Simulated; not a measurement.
**C5H6O: which of these isomers lies lowest?**

2 of its isomers, all singlets with charge 0: A = 4-pentyne-2-one `C#CCC(C)=O`; B = `C#CCOC=C`.

Shapes, held fixed at every level: PBE0-D4/def2-TZVP. Flexible molecules stand in one conformer, not always the lowest. Programs: an electronic-structure code.

A:

```xyz
12

C    -1.4683   -1.5632   -1.1577
C    -0.6380   -1.2756   -0.3404
C     0.3537   -0.9152    0.6526
C     0.5658    0.5850    0.8734
C     0.3225    1.4987   -0.2878
O     0.9471    0.9728    1.9460
H    -2.2044   -1.8227   -1.8813
H     0.1211   -1.3575    1.6239
H     1.3321   -1.3154    0.3555
H     0.6548    2.5051   -0.0419
H    -0.7442    1.5033   -0.5277
H     0.8346    1.1298   -1.1806
```

B:

```xyz
12

C    -2.3688    2.0875    0.5662
C    -1.5163    1.2505    0.4716
C    -0.4966    0.2223    0.3941
O     0.2357    0.3720   -0.8049
C     1.2207   -0.5245   -1.0021
C     1.5890   -1.5285   -0.2124
H    -3.1237    2.8339    0.6433
H     0.1789    0.2985    1.2566
H    -0.9630   -0.7714    0.4261
H     1.7182   -0.3240   -1.9445
H     2.4088   -2.1587   -0.5270
H     1.1171   -1.7577    0.7331
```

Electronic energies in kJ/mol, without zero-point or thermal terms.

```json
{"level": "HF/def2-SVP", "kind": "Hartree–Fock", "B − A": "+114.8"}
{"level": "HF/def2-TZVPP", "kind": "Hartree–Fock", "B − A": "+112.0"}
{"level": "r2SCAN0-D4/def2-TZVPP", "kind": "global hybrid", "B − A": "+112.3"}
{"level": "wB97X-V/def2-TZVPP", "kind": "range-separated hybrid", "B − A": "+113.8"}
{"level": "MP2/def2-TZVPP", "kind": "perturbation theory", "B − A": "+114.5"}
{"level": "CCSD(T)/def2-SVP", "kind": "coupled cluster or CI", "B − A": "+118.0"}
{"level": "CCSD/def2-SVP", "kind": "coupled cluster or CI", "B − A": "+117.6"}
{"level": "CCSD(T)/CBS estimate", "kind": "coupled cluster or CI", "B − A": "+107.7"}
```

The highest level, CCSD(T)/CBS estimate, puts A lowest of these. All levels agree on that. The B − A difference spans +107.7 to +118.0 kJ/mol over the levels. The CBS estimate extrapolates MP2 from def2-TZVPP and def2-QZVPP and adds CCSD(T) − MP2 in the triple-zeta set, cores frozen.

Wall time of the runs with 12 atoms in the input, where recorded: r2SCAN0-D4/def2-TZVPP single point (2 runs), 2.4 to 4.6 s each; CCSD(T)/def2-SVP single point (2 runs), 2.8 to 8 s each; wB97X-V/def2-TZVPP single point (2 runs), 3.8 to 7.5 s each; PBE0-D4/def2-TZVP vibrational analysis (2 runs), 97 s to 2.8 min each; CCSD(T)/def2-TZVPP single point (2 runs), 57 s to 3.6 min each. They ran on 4 threads of Intel Xeon 6975P-C (where recorded). Each time covers all that its run computed. Some hosts were shared, so the times are rough. The program was a development build.
